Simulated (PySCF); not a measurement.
# C2H6S (SMILES CCS) at 6 levels

Aim: a comparison of 6 runs (HF/STO-3G, HF/3-21G, B3LYP/6-31G*, B2PLYP/def2-SVPD, wB97M-V/def2-SVPD, SCS-MP2/def2-SVPD) of C2H6S. The job is set up through a Python script.

Program for the calculation: PySCF 2.14.0.

1 further run of the same task is left out (set aside as unsound or not needed).

### 1 The molecule

The species is C2H6S (9 atoms), meant as a singlet with charge 0. SMILES: `CCS`. The C1–C2 distance was set to 2.725 Å, away from the relaxed value. At this shape a bond of the SMILES string is far longer than usual.

Bond lengths: C2–S3 1.813 Å, C1–H4 1.091 Å, C1–H5 1.094 Å, C1–H6 1.093 Å, C2–H7 1.093 Å, C2–H8 1.092 Å, S3–H9 1.343 Å. Angles: C2–S3–H9 96.8°, S3–C2–H7 104.0°, S3–C2–H8 109.1°, H7–C2–H8 106.9°, H4–C1–H5 108.5°, H4–C1–H6 107.8°, H5–C1–H6 107.8°.

### 2 The energy at HF/STO-3G (run 1)

job.py reads:

```python
from pyscf import gto

mol = gto.M(
    atom='''
C     -3.283433     1.534764    -1.806321
C      1.208518    -0.419330    -0.217243
S      1.018865    -2.139491     2.739045
H     -4.708098     0.055052    -1.989417
H     -3.062675     2.464244    -3.639847
H     -3.996162     2.936865    -0.468943
H      1.918374    -1.814987    -1.563540
H      2.653138     1.043960    -0.053555
H      0.265809    -0.187177     4.174802
''',
    unit='bohr',
    charge=0,
    verbose=3,
    basis='sto-3g',
    max_memory=1860,
)

hf = mol.RHF()
hf.conv_tol = 1e-10
hf.kernel()
if not hf.converged:
    hf = hf.newton().run(hf.mo_coeff, hf.mo_occ)

energy = hf.e_tot
print('E(%s) = %.9f' % ('HF', energy))
```

The run is started by

```
$ OMP_NUM_THREADS=1 python job.py
```

Standard output:

```text
converged SCF energy = -471.201335871909
E(HF) = -471.201335872
```

Run time: 0.91 s. Hardware: 1 thread of Intel Xeon at 2.70GHz, shared host; peak memory 0.12 GiB.

### 3 A single-point energy at HF/3-21G (run 2)

input.py reads:

```python
from pyscf import gto, scf

mol = gto.Mole()
mol.atom = '''
C     -3.283433     1.534764    -1.806321
C      1.208518    -0.419330    -0.217243
S      1.018865    -2.139491     2.739045
H     -4.708098     0.055052    -1.989417
H     -3.062675     2.464244    -3.639847
H     -3.996162     2.936865    -0.468943
H      1.918374    -1.814987    -1.563540
H      2.653138     1.043960    -0.053555
H      0.265809    -0.187177     4.174802
'''
mol.verbose = 3
mol.basis = '3-21g'
mol.max_memory = 1860
mol.unit = 'bohr'
mol.build()

mf = scf.RHF(mol)
mf.conv_tol = 1e-10
mf.kernel()
if not mf.converged:
    mf = mf.newton().run(mf.mo_coeff, mf.mo_occ)

e_tot = mf.e_tot
print('E(%s) = %.9f' % ('HF', e_tot))
```

The run is started by

```
$ OMP_NUM_THREADS=1 python input.py
```

Standard output:

```text
converged SCF energy = -474.155902606538
E(HF) = -474.155902607
```

Wall time 0.83 s (1 thread of Intel Xeon at 2.70GHz, shared host); peak memory 0.1 GiB.

Run 3 isn't shown in full; the table further down has it.

### 4 The energy at B2PLYP/def2-SVPD (run 4)

input.py reads:

```python
from pyscf import gto, dft, mp

mol = gto.M(
    atom='''
C     -1.737518     0.812162    -0.955864
C      0.639520    -0.221900    -0.114960
S      0.539160    -1.132170     1.449440
H     -2.491418     0.029132    -1.052754
H     -1.620698     1.304022    -1.926124
H     -2.114678     1.554122    -0.248154
H      1.015160    -0.960450    -0.827390
H      1.403980     0.552440    -0.028340
H      0.140660    -0.099050     2.209210
''',
    max_memory=1860,
    basis='def2-svpd',
    verbose=4,
)

mf = dft.RKS(mol)
mf.xc = '0.53*HF + 0.47*B88, 0.73*LYP'
mf.conv_tol = 1e-10
mf.grids.level = 5
mf.kernel()
if not mf.converged:
    mf = mf.newton().run(mf.mo_coeff, mf.mo_occ)

pt = mp.MP2(mf, frozen=7).run()
e_tot = mf.e_tot + 0.27 * pt.e_corr
print('PT2 part  %.8f' % (0.27 * pt.e_corr))
print('Final energy', e_tot)
```

The run is started by

```
$ OMP_NUM_THREADS=1 python input.py
```

Standard output:

```text
PySCF version 2.14.0

[... 81 lines left out ...]
converged SCF energy = -477.290941747327
[... 1 line left out ...]
******** <class 'pyscf.mp.mp2.RMP2'> ********
nocc = 10, nmo = 108
frozen orbitals 7
E(RMP2) = -477.899505410303  E_corr = -0.608563662975573
E(SCS-RMP2) = -477.905788839155  E_corr = -0.614847091827991
E_corr(same-spin) = -0.133187658164649
E_corr(oppo-spin) = -0.475376004810923
PT2 part  -0.16431219
Final energy -477.45525393633085
```

It took 25 s on 1 thread of Intel Xeon at 2.70GHz, shared host; peak memory 0.61 GiB.

Run 5 isn't shown in full; the table further down has it.

### 5 A single-point energy at SCS-MP2/def2-SVPD (run 6)

run.py reads:

```python
from pyscf import gto, mp

mol = gto.M(
    atom=[
    ('C', (-1.737518, 0.812162, -0.955864)),
    ('C', (0.639520, -0.221900, -0.114960)),
    ('S', (0.539160, -1.132170, 1.449440)),
    ('H', (-2.491418, 0.029132, -1.052754)),
    ('H', (-1.620698, 1.304022, -1.926124)),
    ('H', (-2.114678, 1.554122, -0.248154)),
    ('H', (1.015160, -0.960450, -0.827390)),
    ('H', (1.403980, 0.552440, -0.028340)),
    ('H', (0.140660, -0.099050, 2.209210)),
],
    verbose=3,
    basis='def2-svpd',
    spin=0,
    max_memory=1860,
    charge=0,
)

myscf = mol.RHF()
myscf.conv_tol = 1e-10
myscf.kernel()
if not myscf.converged:
    myscf = myscf.newton().run(myscf.mo_coeff, myscf.mo_occ)

pt = mp.MP2(myscf, frozen=7).run()
energy = myscf.e_tot + 1.2 * pt.e_corr_os + pt.e_corr_ss / 3
print('Final energy', energy)
```

The run is started by

```
$ OMP_NUM_THREADS=1 python run.py
```

Standard output:

```text
converged SCF energy = -476.403277804983
E(RMP2) = -476.880167913835  E_corr = -0.476890108851932
E(SCS-RMP2) = -476.885503934745  E_corr = -0.482226129761497
Final energy -476.8855039347448
```

It took 3.6 s on 1 thread of Intel Xeon at 2.70GHz, shared host; peak memory 0.34 GiB.

### 6 The series

```csv
run,level,integration grid,frozen core orbitals,energy (Eh),dipole moment (D) of the reference,HOMO energy (eV),LUMO energy (eV),wall time
1,HF/STO-3G,–,–,-471.201336,0.68,-5.36,3.65,0.91 s
2,HF/3-21G,–,–,-474.155903,1.92,-8.00,1.48,0.83 s
3,B3LYP/6-31G* (spherical functions),5,–,-477.859846,1.05,-5.79,-2.31,11 s
4,B2PLYP/def2-SVPD,5,7,-477.455254,0.99,-6.96,-1.34,25 s
5,wB97M-V/def2-SVPD,5,–,-477.595600,0.92,-8.22,-0.71,2.1 min
6,SCS-MP2/def2-SVPD,–,7,-476.885504,1.33,-8.12,0.86,3.6 s
```

### 7 Outcome

| quantity | value |
| --- | --- |
| run 6: total energy | -476.88550 Eh |
| run 6: dipole moment (Hartree–Fock density) | 1.33 D |
| run 6: HOMO energy (Hartree–Fock orbitals) | -8.12 eV |
| run 6: LUMO energy (Hartree–Fock orbitals) | 0.86 eV |
| run 6: HOMO–LUMO gap (Hartree–Fock orbitals) | 8.98 eV |
| run 6: correlation energy (7 core orbitals frozen) | -482.2 mEh |

Over runs 1, 2, 3, 4, 5 the dipole moment (its size) runs from 0.68 D (HF/STO-3G) to 1.92 D (HF/3-21G). Over runs 1, 2, 3, 4, 5 the HOMO–LUMO gap runs from 3.48 eV (B3LYP/6-31G*) to 9.48 eV (HF/3-21G). The two ends differ in method and basis. Totals of different functionals can't be ranked against each other. In run 1 the basis is minimal, so the values are rough. In runs 1, 2, 3, 4, 5, 6 a closed-shell determinant meets a far-stretched bond, which it describes badly. All runs together took 2.8 min, the longest 2.1 min.
